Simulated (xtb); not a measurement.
**C3H3NS (SMILES C#CC(N)=S) at GFN2-xTB**

Aim: the energy change on altering one bond length of C3H3NS at GFN2-xTB, from 2 runs. 

The calculation is run with xtb 6.7.1.

2 further runs of the same task are left out: 2 set aside as unsound or not needed.

### 1 The system as given

C3H3NS: 8 atoms, total charge 0, spin state singlet. SMILES: `C#CC(N)=S`. The shape is that of a GFN2-xTB optimisation. This is one conformer, not always the lowest.

Bond lengths: C1–C2 1.202 Å, C2–C3 1.412 Å, C3–N4 1.346 Å, C3–S5 1.646 Å, C1–H6 1.050 Å, N4–H7 1.007 Å, N4–H8 1.006 Å. Angles: C1–C2–C3 175.6°, C2–C3–N4 117.6°, C2–C3–S5 120.2°, N4–C3–S5 122.2°, C2–C1–H6 179.1°, C3–N4–H7 118.5°, C3–N4–H8 121.8°, H7–N4–H8 119.8°.

### 2 Energy and forces at GFN2-xTB

Input file struc.tmol:

```
$coord
     -1.650543489032      3.232206460821      1.588598266667  c
     -0.505161587635      1.569530930069      0.546168644539  c
      0.959111597293     -0.236499224497     -0.762882436511  c
      0.321744769979     -2.684072501112     -0.498831005117  n
      3.347517548946      0.673082651069     -2.536390404473  s
     -2.669257048295      4.663258260478      2.510349978475  h
      1.344370062320     -3.992896815028     -1.426459765174  h
     -1.147781853575     -3.224609761800      0.579446721594  h
$end
```

Launch:

```
$ xtb struc.tmol --grad --json --gfn 2 > out.txt
```

The program printed:

```text
* xtb version 6.7.1
[...]
          :  # basis functions                  29          :
[...]
          :  # electrons                        26          :
[...]
          :  Hamiltonian                  GFN2-xTB          :
[...]
          :  net charge                          0          :
          :  unpaired electrons                  0          :
[...]
   *** convergence criteria satisfied after 13 iterations ***
[...]
         ::                     SUMMARY                     ::
         :::::::::::::::::::::::::::::::::::::::::::::::::::::
         :: total energy             -14.030110205590 Eh    ::
         :: gradient norm              0.000506269542 Eh/a0 ::
         :: HOMO-LUMO gap              1.741475502442 eV    ::
         ::.................................................::
         :: SCC energy               -14.278917398950 Eh    ::
         :: -> isotropic ES            0.017646946899 Eh    ::
         :: -> anisotropic ES         -0.000479371723 Eh    ::
         :: -> anisotropic XC          0.014573559600 Eh    ::
         :: -> dispersion             -0.004900417531 Eh    ::
         :: repulsion energy           0.248807193360 Eh    ::
         :: add. restraining           0.000000000000 Eh    ::
         :: total charge              -0.000000000000 e     ::
         :::::::::::::::::::::::::::::::::::::::::::::::::::::
[...]
        13        2.0000           -0.3488731              -9.4933 (HOMO)
        14                         -0.2848750              -7.7518 (LUMO)
[...]
     #   Z          covCN         q      C6AA      α(0)
     1   6 c        1.909    -0.071    33.046     9.284
     2   6 c        2.063    -0.020    31.492     9.065
     3   6 c        2.866     0.181    24.124     8.051
     4   7 n        2.708    -0.217    25.735     7.534
     5  16 s        1.133    -0.347   154.307    21.005
     6   1 h        0.928     0.097     1.811     2.104
     7   1 h        0.860     0.196     1.125     1.661
     8   1 h        0.860     0.182     1.205     1.719
[...]
     #   Z sym  total        # sym  WBO       # sym  WBO       # sym  WBO
 ---------------------------------------------------------------------------
     1   6 c    3.969 --     2 c    2.802     6 h    0.967     5 s    0.143
     2   6 c    3.979 --     1 c    2.802     3 c    1.121
     3   6 c    3.966 --     5 s    1.534     4 n    1.287     2 c    1.121
     4   7 n    3.430 --     3 c    1.287     8 h    0.945     7 h    0.941
                             5 s    0.204
     5  16 s    1.931 --     3 c    1.534     4 n    0.204     1 c    0.143
     6   1 h    0.990 --     1 c    0.967
     7   1 h    0.961 --     4 n    0.941
     8   1 h    0.967 --     4 n    0.945
 ---------------------------------------------------------------------------
[...]
molecular dipole:
                 x           y           z       tot (Debye)
 q only:       -1.135      -0.873       0.796
   full:       -1.353      -0.981       0.952       4.889
molecular quadrupole (traceless):
[...]
          | TOTAL ENERGY              -14.030110205590 Eh   |
          | GRADIENT NORM               0.000506269542 Eh/α |
          | HOMO-LUMO GAP               1.741475502442 eV   |
           -------------------------------------------------
[...]
```

Standard error:

```text
normal termination of xtb
```

Run time: 0.032 s. Hardware: 1 thread of AMD EPYC 9R45 (Zen 5), shared host.

### 3 The distorted shape: energy and one-electron properties at GFN2-xTB

Input file mol.json:

```json
{
 "schema_name": "qcschema_molecule",
 "schema_version": 2,
 "symbols": [
  "C",
  "C",
  "C",
  "N",
  "S",
  "H",
  "H",
  "H"
 ],
 "geometry": [
  -1.41176903,
  3.32314008,
  1.4112966,
  -0.26638713,
  1.66046455,
  0.36886698,
  1.19788605,
  -0.1455656,
  -0.9401841,
  0.56051922,
  -2.59313888,
  -0.67613267,
  3.34751755,
  0.67308265,
  -2.5363904,
  -2.43048259,
  4.75419188,
  2.33304831,
  1.58314452,
  -3.90196319,
  -1.60376143,
  -0.9090074,
  -3.13367614,
  0.40214506
 ],
 "molecular_charge": 0,
 "molecular_multiplicity": 1
}
```

Launch:

```
$ xtb mol.json --dipole --gfn 2 --lmo --parallel 1 | tee run.log
```

The program printed:

```text
* xtb version 6.7.1
[...]
          :  # basis functions                  29          :
[...]
          :  # electrons                        26          :
[...]
          :  Hamiltonian                  GFN2-xTB          :
[...]
          :  net charge                          0          :
          :  unpaired electrons                  0          :
[...]
   *** convergence criteria satisfied after 12 iterations ***
[...]
         ::                     SUMMARY                     ::
         :::::::::::::::::::::::::::::::::::::::::::::::::::::
         :: total energy             -14.004642982089 Eh    ::
         :: gradient norm              0.252330484898 Eh/a0 ::
         :: HOMO-LUMO gap              2.318378652654 eV    ::
         ::.................................................::
         :: SCC energy               -14.300609539360 Eh    ::
         :: -> isotropic ES            0.015055004412 Eh    ::
         :: -> anisotropic ES          0.000888831904 Eh    ::
         :: -> anisotropic XC          0.013842294780 Eh    ::
         :: -> dispersion             -0.004973187665 Eh    ::
         :: repulsion energy           0.295966557271 Eh    ::
         :: add. restraining           0.000000000000 Eh    ::
         :: total charge              -0.000000000000 e     ::
         :::::::::::::::::::::::::::::::::::::::::::::::::::::
[...]
        13        2.0000           -0.3560687              -9.6891 (HOMO)
        14                         -0.2708699              -7.3707 (LUMO)
[...]
     #   Z          covCN         q      C6AA      α(0)
     1   6 C        1.909    -0.076    33.171     9.301
     2   6 C        2.218    -0.033    31.202     9.043
     3   6 C        2.867     0.205    23.660     7.973
     4   7 N        2.841    -0.246    26.390     7.630
     5  16 S        1.422    -0.301   153.311    20.881
     6   1 H        0.928     0.092     1.860     2.133
     7   1 H        0.860     0.189     1.166     1.691
     8   1 H        0.860     0.170     1.272     1.767
[...]
     #   Z sym  total        # sym  WBO       # sym  WBO       # sym  WBO
 ---------------------------------------------------------------------------
     1   6 C    3.970 --     2 C    2.824     6 H    0.968     5 S    0.128
     2   6 C    3.977 --     1 C    2.824     3 C    1.087
     3   6 C    3.974 --     5 S    1.626     4 N    1.238     2 C    1.087
     4   7 N    3.387 --     3 C    1.238     8 H    0.950     7 H    0.943
                             5 S    0.210
     5  16 S    2.022 --     3 C    1.626     4 N    0.210     1 C    0.128
     6   1 H    0.991 --     1 C    0.968
     7   1 H    0.964 --     4 N    0.943
     8   1 H    0.971 --     4 N    0.950
 ---------------------------------------------------------------------------
[...]
molecular dipole:
                 x           y           z       tot (Debye)
 q only:       -0.865      -0.734       0.599
   full:       -1.236      -0.903       0.868       4.473
molecular quadrupole (traceless):
[...]
          | TOTAL ENERGY              -14.004642982089 Eh   |
          | GRADIENT NORM               0.252330484898 Eh/α |
          | HOMO-LUMO GAP               2.318378652654 eV   |
           -------------------------------------------------
[...]
```

Standard error:

```text
normal termination of xtb
```

Run time: 0.034 s. Hardware: 1 thread of AMD EPYC 9R45 (Zen 5), shared host.

Atomic charges (e):

| atom | Mulliken |
| --- | --- |
| C1 | -0.076 |
| C2 | -0.033 |
| C3 | +0.205 |
| N4 | -0.246 |
| S5 | -0.301 |
| H6 | +0.092 |
| H7 | +0.189 |
| H8 | +0.170 |

### 4 Summary of results

At GFN2-xTB:

| quantity | value |
| --- | --- |
| first shape: total energy | -14.03011 Eh |
| first shape: dipole moment | 4.89 D |
| first shape: HOMO energy | -9.49 eV |
| first shape: LUMO energy | -7.75 eV |
| first shape: HOMO–LUMO gap | 1.74 eV |
| first shape: dispersion energy | -12.87 kJ/mol |
| first shape: largest force on an atom | 0.014 eV/Å |
| first shape: mean polarisability (D4 model) | 60.4 bohr³ |
| distorted shape: total energy | -14.00464 Eh |
| distorted shape: dipole moment | 4.47 D |
| distorted shape: HOMO energy | -9.69 eV |
| distorted shape: LUMO energy | -7.37 eV |
| distorted shape: HOMO–LUMO gap | 2.32 eV |
| distorted shape: dispersion energy | -13.06 kJ/mol |
| distorted shape: mean polarisability (D4 model) | 60.4 bohr³ |
| energy change with the C3–S5 bond shortened from 1.646 to 1.482 Å | 0.693 eV |

**Reading.** With the C3–S5 bond shortened from 1.646 to 1.482 Å the energy rises by 0.69 eV (66.9 kJ/mol). Mulliken charges (first shape) run from -0.35 on S5 to +0.20 on H7.
